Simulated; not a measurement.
Reactions of `CN(C)C=S`.

Program: an electronic-structure code. Geometries: PBE0-D4/def2-TZVP. ΔE: electronic, gas phase. CCSD(T)/CBS is the MP2 limit (def2-TZVPP, def2-QZVPP) plus CCSD(T) − MP2 in def2-TZVPP, frozen cores. This one scheme is used for every species, atoms too. For atomizations the MP2-based limit and the directly extrapolated one differ by several kJ/mol either way, and by 10 to 25 for some Ge, Se and Sn compounds, so smaller differences from it don't rank the levels. DFT in def2-TZVPP. No spin–orbit coupling; open shells (•) take unrestricted orbitals. Spin–orbit coupling would lower the free atoms: a little for C, S. One conformer a species, not always the lowest.

```csv
reaction,CCSD(T)/CBS(def2) (eV)
`CN(C)C=S` + H₂O → `OC=S` + `CNC`,0.88
`CN(C)C=S` → `N/C=C/CS`,0.25
`CN(C)C=S` → `CNC(C)=S`,-0.29
`CN(C)C=S` → `CNCC=S`,0.72
`CN(C)C=S` → 3 C• + 7 H• + N• + S•,?
`CN(C)C=S` + `CCS` → `CCSC=S` + `CNC`,?
```

Problem. Fill in the missing values. (An estimate is asked.)

Solution. The calculation gave: `CN(C)C=S` → 3 C• + 7 H• + N• + S•: +47.46 eV; `CN(C)C=S` + `CCS` → `CCSC=S` + `CNC`: +0.53 eV.

Largest T1 diagnostic: 0.018, for `OC=S`.

Wall-clock times of runs on species here (3 to 12 atoms): PBE0-D4/def2-TZVPP single point (9 runs), 0.2 to 3.3 s each; PBE0-D4/def2-TZVP vibrational analysis (5 runs), 0.8 to 89 s each. They ran on 2 to 4 threads of various Arm Neoverse and Intel Xeon processors (where recorded). Some hosts were shared with other jobs. The program was a development build.
